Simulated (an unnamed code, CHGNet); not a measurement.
For chalcopyrite ZnSnP₂, the machine-learned potential CHGNet 0.3.0 (trained on PBE and PBE+U data) gives:

| Quantity | Value |
|---|---|
| lattice constant a | 5.679 Å |
| lattice parameter c | 11.516 Å |

Problem. What does r²SCAN-D4 in the unnamed code (plane waves, PAW) give for the same quantities?

Solution. 
- lattice constant a: 5.629 Å (drops by 0.9 %)
- lattice parameter c: 11.287 Å (falls by 2.0 %)

Changes are worked out from the printed values.

Unless a cell is named, each level is at its own relaxed cell (CHGNet 0.3.0 23.21, r²SCAN-D4 22.35 Å³/atom).

Caveats: the relaxation could not lower the start's symmetry, so the cell can be a saddle point above a distorted one (CHGNet 0.3.0, r²SCAN-D4). The unnamed code's density-functional and Hartree–Fock values are scalar-relativistic unless marked +SOC, with PAW data made under PBE.

The unnamed code is a quantum-chemistry and plane-wave program.
